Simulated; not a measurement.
A made-up structure of C2H3OS (charge -1), closed shell:

```csv
atom,x (Å),y (Å),z (Å)
C1,-0.1486,0.6708,0.0045
C2,0.3336,-0.7814,0.0364
O3,1.5016,-0.9871,0.3554
S4,-0.8510,-1.9630,-0.3839
H5,-1.6919,-3.0142,-0.1905
H6,0.6768,1.3455,0.2518
H7,-0.5478,0.9111,-0.9834
```

It is relaxed with PBE-D4/def2-SVPD and then PBE0-D4/def2-TZVPD. Atoms count as bonded within 1.22 times the sum of their covalent radii (H–H: 0.88 Å). The end point is not checked to be a true minimum.

Task: Does its bonding change? (Judge from chemistry; the calculation decides.)

Result: Computed: No: no bond forms or breaks.

Where it ends: The first stage lowers the energy by 2.71 eV in 15 steps. It ends as C₂H₃OS ([CH2][C]([O])[SH]), total charge -1:
C1  (0.056, 0.607, -0.236)
C2  (0.220, -0.713, 0.072)
O3  (1.048, -1.345, 0.728)
S4  (-1.168, -1.779, -0.756)
H5  (-0.876, -2.865, -0.027)
H6  (0.785, 1.327, 0.122)
H7  (-0.792, 0.949, -0.813)
(Å)

Labels in which every atom is bracketed show which atoms are joined, not bond orders.

For scale, one of the runs: PBE0-D4/def2-TZVPD relaxation, 187 basis functions, launched by `dft run in.yaml --threads 2 --pin off --events-out ev --progress --plain --max-ram 4352MiB`. Hardware: 2 CPU threads of an Intel Xeon Platinum 8259CL, shared host. Wall time about 59 s.
